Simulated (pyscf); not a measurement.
## Routes from silanol (HO–SiH₃)

Candidate steps break at most two bonds and form at most two. Each was searched with GFN2-xTB (tblite) first. Optimised with ωB97X-D3(BJ)/def2-SVP in PySCF. MP2 and CC: frozen core, UHF for open shells. ΔMP2 is the change of the MP2 total energy from the triple- to the quadruple-zeta basis. Energies: CCSD(T)/def2-TZVPP + ΔMP2(QZVPP), kcal/mol, from the reactant's lowest minimum found, singlet surface.

```csv
products,type,ΔE‡,ΔE,ΔG‡ 298 K,ΔG‡ 900 K,ν‡ (cm⁻¹)
SiH₂ [singlet] + H₂O,"1,1-elimination",82.5,+75.3,79.6,79.1,1593i
HO–SiH₃,concerted two-bond exchange,140.2,0.0,135.0,136.8,2270i
```

Row 1: On the product side the descent ends in an adduct with a O–Si contact, 19.8 kcal/mol under the separated species and 23.3 kcal/mol under the saddle at ωB97X-D3(BJ)/def2-TZVP. 

Under all of these lies the exit to HO–SiH: [singlet] + H₂ (barrier +66.9 kcal/mol at ωB97M-D3(BJ)). Plain bond fissions and candidates not yet searched are not listed, and one of them may be faster. Each barrier is that of the saddle found; lower ones may exist. A restricted solution here is unstable towards spin polarisation, so biradical character is likely and single-reference numbers are less safe. The CCSD(T) − MP2 part came from the unnamed code, without density fitting, on the same reference. The largest closed-shell T1 diagnostic is 0.031, which may signal static correlation.
